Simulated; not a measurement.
One arrangement of a pair

The pair of HF (SMILES F, atoms 1–2) and C2H3N (SMILES CC#N, atoms 3–8), both closed shells, in one local arrangement (a lower one may exist), relaxed at PBE0-D4/def2-TZVP:

F1  (-2.071, -0.950, -2.938)
H2  (-1.549, -0.710, -2.196)
C3  (0.875, 0.401, 1.241)
C4  (0.069, 0.032, 0.098)
N5  (-0.570, -0.261, -0.806)
H6  (0.444, 1.275, 1.732)
H7  (0.913, -0.425, 1.951)
H8  (1.889, 0.639, 0.917)
(Å)

Basis: def2-TZVPPD, with def2-QZVPPD for the basis limit; cores frozen in the correlated methods. B3LYP uses VWN-RPA correlation. Extrapolation: Hartree–Fock as exp(−7.88 √X), correlation as X^−2.97. Interaction energies count from these two fragments, frozen as in the pair, with the counterpoise correction; negative means bound.

Problem. What is the interaction energy by CCSD(T) at an estimated basis limit (MP2 extrapolated from triple and quadruple zeta, plus CCSD(T) − MP2 in triple zeta)? (To be estimated.)

Solution. The calculation gives: -38.7 kJ/mol. Hartree–Fock alone gives -31.9 kJ/mol at the basis limit. It counts from the two fragments frozen as in the pair.

The same quantity by other methods in triple zeta, and each one's difference from that estimate:
| method | E_int (kJ/mol) | difference |
| --- | --- | --- |
| PBE-D4 | -43.1 | -4.5 |
| revPBE-D4 | -38.2 | 0.5 |
| BLYP-D4 | -40.5 | -1.8 |
| r2SCAN-D4 | -41.3 | -2.6 |
| B97M-V | -39.3 | -0.6 |
| PBE0-D4 | -42.5 | -3.8 |
| B3LYP-D4 | -41.6 | -2.9 |
| HSE06-D4 | -42.4 | -3.7 |
| wB97X-V | -40.0 | -1.3 |
| wB97M-V | -39.2 | -0.5 |
| B2PLYP | -39.2 | -0.5 |
| HF | -31.9 | 6.7 |
| MP2 | -38.0 | 0.7 |
| CCSD | -35.8 | 2.9 |
| CCSD(T) | -37.0 | 1.7 |
Differences are method less estimate.

Problem. Which atoms make the shortest contact between the fragments?

Solution. H2 and N5, 1.76 Å apart.

Energy to bend the free fragments (PBE0-D4 minima) into their shapes in the pair, CCSD(T)/def2-TZVPPD: HF 1.1 kJ/mol; C2H3N 0.7 kJ/mol. This must be added to the interaction energy to get the binding energy from relaxed fragments.

Basis-set superposition shift (counterpoise-corrected less uncorrected): CCSD(T) 2.6; MP2 2.7; HF 0.2; PBE0-D4 0.3; wB97M-V 0.3 kJ/mol.

T1 diagnostic: at most 0.013.

For scale, one of the runs: CCSD(T)/def2-TZVPPD, 219 basis functions, launched by `dft run in.yaml --threads 4 --pin off --events-out ev --progress --plain --max-ram 9574MiB`. The run took 63 s on 4 CPU threads of an Arm Neoverse V1 (shared host), with 3.6 GiB of host memory at its peak.
